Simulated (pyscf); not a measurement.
`[CH4]` + `[NH2][Zn]` [doublet] → `[CH3][Zn]` [doublet] + `[NH3]`, a four-centre exchange (doublet surface; C–H, N–Zn broken, C–Zn, H–N formed). PySCF, gas phase, ωB97X-D3(BJ)/def2-SVP geometries. Energies in kcal/mol from the separated reactants.

Small-basis levels: PySCF, no dispersion term, spherical d functions. Open shells are spin-unrestricted. 

Problem. Quick HF/3-21G single points give ΔE‡ = 30.0 kcal/mol and ΔE = +15.9 kcal/mol. What does ωB97M-D3(BJ)/def2-TZVP give, and how far is the quick result from it?

Solution. ωB97M-D3(BJ)/def2-TZVP gives ΔE‡ = 33.3 kcal/mol and ΔE = +7.1 kcal/mol. HF/3-21G lies 3.2 kcal/mol under it in the barrier and 8.8 kcal/mol over it in the reaction energy, so on this step it does not hold to within 3.0 kcal/mol. ωB97M-D3(BJ)/def2-TZVP has limits of its own. On the product side the descent ends in an adduct with a N–Zn contact, 8.6 kcal/mol under the separated species and 34.1 kcal/mol under the saddle at ωB97X-D3(BJ)/def2-TZVP. What is counted as broken (N–Zn) persists as a longer contact in the product adduct; parting that adduct is a step of its own. One saddle was located; it need not be the lowest between these sides. In the def2 sets elements up to Kr have no core potential.
